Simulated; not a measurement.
## How methods differ on C3H7F (1-fluoropropane)

The species is C3H7F (11 atoms), meant as a singlet with charge 0. As SMILES, `CCCF`. Geometry: relaxed at PBE0-D4/def2-TZVP. This is one conformer, not always the lowest.

Quantity: the atomisation enthalpy at 298 K, in kJ/mol. The values are calculated. The thermal term (zero-point and 298 K enthalpy, harmonic and unscaled) is that of B3LYP/6-31G*; the spin-orbit lowering of the free atoms at 298 K, 1.3 kJ/mol by their spectra, is taken off.

Measured value to compare with: CRC Handbook of Chemistry and Physics gives the atomisation enthalpy at 298 K of the gas as 4042 kJ/mol.

```json
{"level": "SVWN5/6-31G* (spherical functions)", "kind": "LDA", "program": "unnamed code", "value (kJ/mol)": "4659", "computed − measured": "+617", "CPU time (all runs)": "4 s"}
{"level": "BLYP/6-31G* (spherical functions)", "kind": "GGA", "program": "unnamed code", "value (kJ/mol)": "4023", "computed − measured": "-19", "CPU time (all runs)": "6.6 s"}
{"level": "r2SCAN/6-31G* (spherical functions)", "kind": "meta-GGA", "program": "unnamed code", "value (kJ/mol)": "4048", "computed − measured": "+6", "CPU time (all runs)": "13 s"}
{"level": "B3LYP/6-31G* (spherical functions)", "kind": "global hybrid", "program": "unnamed code", "value (kJ/mol)": "4041", "computed − measured": "-1", "CPU time (all runs)": "7.1 s"}
{"level": "PBE0/6-31G* (spherical functions)", "kind": "global hybrid", "program": "unnamed code", "value (kJ/mol)": "4066", "computed − measured": "+24", "CPU time (all runs)": "6.8 s"}
{"level": "HSE06/6-31G* (spherical functions)", "kind": "range-separated hybrid", "program": "unnamed code", "value (kJ/mol)": "4070", "computed − measured": "+28", "CPU time (all runs)": "8.1 s"}
{"level": "RPA@PBE0/6-31G* (spherical functions)", "kind": "RPA", "program": "unnamed code", "value (kJ/mol)": "3654", "computed − measured": "-388", "CPU time (all runs)": "11 s"}
{"level": "MP2/6-31G* (spherical functions)", "kind": "perturbation theory", "program": "unnamed code", "value (kJ/mol)": "3737", "computed − measured": "-305", "CPU time (all runs)": "2.1 s"}
{"level": "CCSD(T)/6-31G* (spherical functions)", "kind": "coupled cluster or CI", "program": "unnamed code", "value (kJ/mol)": "3699", "computed − measured": "-343", "CPU time (all runs)": "13 s"}
```

Nearest: B3LYP/6-31G* (spherical functions) (-1 kJ/mol); farthest: SVWN5/6-31G* (spherical functions) (+617 kJ/mol). Computed less measured by kind, in kJ/mol (of the ab initio rows, those in 6-31G*): LDA +617; GGA -19; meta-GGA +6; global hybrid -1 to +24; range-separated hybrid +28; RPA -388; perturbation theory -305; coupled cluster or CI -343. Wave-function methods converge slowly with the basis and bind too weakly in sets of this size; that is part of their error here. In so small a basis fixed costs decide the times, and correlated methods can beat functionals. Times are those of the runs behind each value, whatever else they computed, on shared processors of several kinds: orders of magnitude only.

Hardware for the timed runs behind this: one thread of Arm Neoverse V1. The hosts were shared with other jobs. The program was a development build.
